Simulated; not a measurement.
Input (PBE0/6-31G*):

Input:
```yaml
crystal:
  periodic: [false, false, false]
  atoms:
    - {symbol: O, position_ang: [0.05728725, 0.81312084, -0.03996413]}
    - {symbol: O, position_ang: [0.04221979, -0.70897730, -0.01520246]}
    - {symbol: H, position_ang: [-0.79605634, -0.83314830, 0.44133267]}
basis:
  gaussian:
    orbitals: 6-31G*
hamiltonian:
  xc: {name: PBE0}
total_charge: -1
```

Output:

```
Functional definition: PBE0
integrals: 0.00 GiB planned
318 factors; their error is unknown
mean field: 0.06 GiB planned
mean field evaluation 1: about -4100.2590 eV, gradient 2.4e1 eV
mean field evaluation 2: about -4098.7825 eV, gradient 3.9e1 eV
mean field evaluation 4: about -4101.4483 eV, gradient 1.3e0 eV
mean field evaluation 8: about -4101.4501 eV, gradient 7.2e-3 eV
mean field -4101.45013938 eV, -150.7255125593 hartree, gradient 3.2e-5 eV, S^2 0.000000; 0 other end points of the search recorded, 0 dependent functions left out
reference -4101.45014578 eV, -150.7255127945 hartree; 9, 9 occupied and 23, 23 virtual orbitals, 318 factors
Total energy: -4101.45014578 eV, -150.7255127945 hartree
```
